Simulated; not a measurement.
# Molecular dynamics of CH3F3O

input.yaml

```yaml
crystal:
  periodic: [false, false, false]
  atoms:
    - { symbol: O, position_ang: [0.148161, -0.275908, -1.916241] }
    - { symbol: H, position_ang: [0.270368, 0.681257, -1.768424] }
    - { symbol: H, position_ang: [-0.795735, -0.39043, -1.695791] }
    - { symbol: F, position_ang: [-1.200814, -0.300406, 0.840065] }
    - { symbol: C, position_ang: [0.116626, -0.045865, 1.047658] }
    - { symbol: F, position_ang: [0.341128, 1.255999, 0.733271] }
    - { symbol: F, position_ang: [0.385277, -0.222019, 2.355924] }
    - { symbol: H, position_ang: [0.734989, -0.702727, 0.403538] }
basis:
  gaussian: { orbitals: def2-SVP }
hamiltonian:
  xc: revpbe
  dispersion: d4
md:
  timestep: 0.25
  n_steps: 100
  ensemble: nvt_langevin
  temperature: 400.0
  initial_velocities: maxwell_boltzmann
  seed: 98318
  friction: 0.05
scf:
  lower_state_search: "off"
```

Launched with:

```bash
$ dft run input.yaml --threads 1 --pin off --max-ram 2048MiB --backend cpu --events-out ev --progress --plain --runs-dir out
```

It starts from a relaxed structure.

Output, in part (one step line in 2, the closing report, with atoms numbered from 0):

```
md step     0: t =     0.00 fs  T =   350.0 K  F+E_penalty+E_count = -11271.51854133 eV  E_kin = 0.361928 eV  (15 SCF iters)
md step     2: t =     0.50 fs  T =   312.7 K  F+E_penalty+E_count = -11271.51130191 eV  E_kin = 0.323388 eV  (20 SCF iters)
md step     4: t =     1.00 fs  T =   268.3 K  F+E_penalty+E_count = -11271.49378476 eV  E_kin = 0.277465 eV  (20 SCF iters)
md step     6: t =     1.50 fs  T =   235.1 K  F+E_penalty+E_count = -11271.46730717 eV  E_kin = 0.243113 eV  (20 SCF iters)
md step     8: t =     2.00 fs  T =   219.2 K  F+E_penalty+E_count = -11271.44221562 eV  E_kin = 0.226650 eV  (20 SCF iters)
md step    10: t =     2.50 fs  T =   206.6 K  F+E_penalty+E_count = -11271.42015933 eV  E_kin = 0.213605 eV  (20 SCF iters)
md step    12: t =     3.00 fs  T =   180.0 K  F+E_penalty+E_count = -11271.41153542 eV  E_kin = 0.186175 eV  (20 SCF iters)
md step    14: t =     3.50 fs  T =   200.4 K  F+E_penalty+E_count = -11271.41371906 eV  E_kin = 0.207180 eV  (20 SCF iters)
md step    16: t =     4.00 fs  T =   255.1 K  F+E_penalty+E_count = -11271.41933593 eV  E_kin = 0.263742 eV  (20 SCF iters)
md step    18: t =     4.50 fs  T =   244.8 K  F+E_penalty+E_count = -11271.42582865 eV  E_kin = 0.253124 eV  (20 SCF iters)
md step    20: t =     5.00 fs  T =   202.7 K  F+E_penalty+E_count = -11271.41924293 eV  E_kin = 0.209602 eV  (20 SCF iters)
md step    22: t =     5.50 fs  T =   220.1 K  F+E_penalty+E_count = -11271.40249290 eV  E_kin = 0.227647 eV  (20 SCF iters)
md step    24: t =     6.00 fs  T =   224.2 K  F+E_penalty+E_count = -11271.38080525 eV  E_kin = 0.231838 eV  (20 SCF iters)
md step    26: t =     6.50 fs  T =   205.3 K  F+E_penalty+E_count = -11271.36258254 eV  E_kin = 0.212260 eV  (20 SCF iters)
md step    28: t =     7.00 fs  T =   213.9 K  F+E_penalty+E_count = -11271.34733075 eV  E_kin = 0.221239 eV  (20 SCF iters)
md step    30: t =     7.50 fs  T =   235.1 K  F+E_penalty+E_count = -11271.35066389 eV  E_kin = 0.243129 eV  (20 SCF iters)
md step    32: t =     8.00 fs  T =   291.0 K  F+E_penalty+E_count = -11271.37470360 eV  E_kin = 0.300953 eV  (20 SCF iters)
md step    34: t =     8.50 fs  T =   317.8 K  F+E_penalty+E_count = -11271.40298949 eV  E_kin = 0.328618 eV  (20 SCF iters)
md step    36: t =     9.00 fs  T =   361.1 K  F+E_penalty+E_count = -11271.41970722 eV  E_kin = 0.373403 eV  (19 SCF iters)
md step    38: t =     9.50 fs  T =   381.1 K  F+E_penalty+E_count = -11271.41894542 eV  E_kin = 0.394072 eV  (19 SCF iters)
md step    40: t =    10.00 fs  T =   352.2 K  F+E_penalty+E_count = -11271.40752845 eV  E_kin = 0.364214 eV  (19 SCF iters)
md step    42: t =    10.50 fs  T =   326.6 K  F+E_penalty+E_count = -11271.38889140 eV  E_kin = 0.337711 eV  (20 SCF iters)
md step    44: t =    11.00 fs  T =   331.5 K  F+E_penalty+E_count = -11271.37142577 eV  E_kin = 0.342839 eV  (20 SCF iters)
md step    46: t =    11.50 fs  T =   306.1 K  F+E_penalty+E_count = -11271.35580187 eV  E_kin = 0.316571 eV  (20 SCF iters)
md step    48: t =    12.00 fs  T =   338.8 K  F+E_penalty+E_count = -11271.34467342 eV  E_kin = 0.350375 eV  (20 SCF iters)
md step    50: t =    12.50 fs  T =   343.7 K  F+E_penalty+E_count = -11271.33504667 eV  E_kin = 0.355441 eV  (20 SCF iters)
md step    52: t =    13.00 fs  T =   345.9 K  F+E_penalty+E_count = -11271.32075804 eV  E_kin = 0.357730 eV  (20 SCF iters)
md step    54: t =    13.50 fs  T =   305.6 K  F+E_penalty+E_count = -11271.30969021 eV  E_kin = 0.316066 eV  (19 SCF iters)
md step    56: t =    14.00 fs  T =   316.4 K  F+E_penalty+E_count = -11271.30750941 eV  E_kin = 0.327230 eV  (19 SCF iters)
md step    58: t =    14.50 fs  T =   357.9 K  F+E_penalty+E_count = -11271.30093786 eV  E_kin = 0.370127 eV  (20 SCF iters)
md step    60: t =    15.00 fs  T =   330.0 K  F+E_penalty+E_count = -11271.27904316 eV  E_kin = 0.341295 eV  (20 SCF iters)
md step    62: t =    15.50 fs  T =   296.6 K  F+E_penalty+E_count = -11271.25637379 eV  E_kin = 0.306713 eV  (20 SCF iters)
md step    64: t =    16.00 fs  T =   264.4 K  F+E_penalty+E_count = -11271.25169769 eV  E_kin = 0.273447 eV  (20 SCF iters)
md step    66: t =    16.50 fs  T =   289.9 K  F+E_penalty+E_count = -11271.27238506 eV  E_kin = 0.299818 eV  (20 SCF iters)
md step    68: t =    17.00 fs  T =   340.6 K  F+E_penalty+E_count = -11271.30556068 eV  E_kin = 0.352185 eV  (20 SCF iters)
md step    70: t =    17.50 fs  T =   440.1 K  F+E_penalty+E_count = -11271.33694413 eV  E_kin = 0.455082 eV  (20 SCF iters)
md step    72: t =    18.00 fs  T =   442.2 K  F+E_penalty+E_count = -11271.35166018 eV  E_kin = 0.457224 eV  (20 SCF iters)
md step    74: t =    18.50 fs  T =   396.7 K  F+E_penalty+E_count = -11271.34366966 eV  E_kin = 0.410233 eV  (20 SCF iters)
md step    76: t =    19.00 fs  T =   446.1 K  F+E_penalty+E_count = -11271.32263943 eV  E_kin = 0.461286 eV  (21 SCF iters)
md step    78: t =    19.50 fs  T =   403.0 K  F+E_penalty+E_count = -11271.29361166 eV  E_kin = 0.416733 eV  (21 SCF iters)
md step    80: t =    20.00 fs  T =   346.1 K  F+E_penalty+E_count = -11271.26896175 eV  E_kin = 0.357880 eV  (21 SCF iters)
md step    82: t =    20.50 fs  T =   324.6 K  F+E_penalty+E_count = -11271.25095601 eV  E_kin = 0.335702 eV  (21 SCF iters)
md step    84: t =    21.00 fs  T =   339.9 K  F+E_penalty+E_count = -11271.24795064 eV  E_kin = 0.351465 eV  (21 SCF iters)
md step    86: t =    21.50 fs  T =   376.1 K  F+E_penalty+E_count = -11271.25808111 eV  E_kin = 0.388946 eV  (21 SCF iters)
md step    88: t =    22.00 fs  T =   437.2 K  F+E_penalty+E_count = -11271.26402132 eV  E_kin = 0.452113 eV  (20 SCF iters)
md step    90: t =    22.50 fs  T =   485.5 K  F+E_penalty+E_count = -11271.27072811 eV  E_kin = 0.502097 eV  (19 SCF iters)
md step    92: t =    23.00 fs  T =   550.0 K  F+E_penalty+E_count = -11271.26858749 eV  E_kin = 0.568774 eV  (19 SCF iters)
md step    94: t =    23.50 fs  T =   517.7 K  F+E_penalty+E_count = -11271.26039180 eV  E_kin = 0.535328 eV  (20 SCF iters)
md step    96: t =    24.00 fs  T =   497.6 K  F+E_penalty+E_count = -11271.25069806 eV  E_kin = 0.514532 eV  (20 SCF iters)
md step    98: t =    24.50 fs  T =   533.8 K  F+E_penalty+E_count = -11271.22317468 eV  E_kin = 0.551943 eV  (20 SCF iters)
md step   100: t =    25.00 fs  T =   455.3 K  F+E_penalty+E_count = -11271.17253819 eV  E_kin = 0.470827 eV  (20 SCF iters)
Total energy: -11271.17256565 eV, -414.2079519125 hartree
Atom 0 at     0.180858    -0.298013    -1.910949 Å, force     1.331809     0.140253     0.572760 eV/Å
Atom 1 at     0.487256     0.548227    -2.263264 Å, force     0.917512     0.597662     0.276563 eV/Å
Atom 2 at    -0.607914    -0.291479    -2.418974 Å, force    -2.210803    -0.760556    -0.841230 eV/Å
Atom 3 at    -1.262201    -0.329141     0.859099 Å, force     0.949796     0.331009     0.086367 eV/Å
Atom 4 at     0.063349    -0.036482     1.012492 Å, force    -1.107379     2.287787     2.617861 eV/Å
Atom 5 at     0.292908     1.305248     0.732795 Å, force    -0.473961    -1.181771    -0.062769 eV/Å
Atom 6 at     0.367985    -0.151223     2.394870 Å, force    -0.314623    -0.366887    -2.056196 eV/Å
Atom 7 at     0.656933    -0.628511     0.354206 Å, force     0.907649    -1.047497    -0.593355 eV/Å
Dipole moment:    -0.007050     0.046789    -0.627279 e Å
```

The run went to its last step. A run of 0.025 ps of so small a system gives no equilibrium averages.

The same pairs are bonded in the first frame and the last. Pairs count as bonded within 1.25 times the sum of covalent radii (0.12 Å more for H–H).

Last frame:

```xyz
8
Properties=species:S:1:pos:R:3
O 0.181 -0.298 -1.911
H 0.487 0.548 -2.263
H -0.608 -0.291 -2.419
F -1.262 -0.329 0.859
C 0.063 -0.036 1.012
F 0.293 1.305 0.733
F 0.368 -0.151 2.395
H 0.657 -0.628 0.354
```

Run time: 67 s on 1 CPU thread of a shared host.
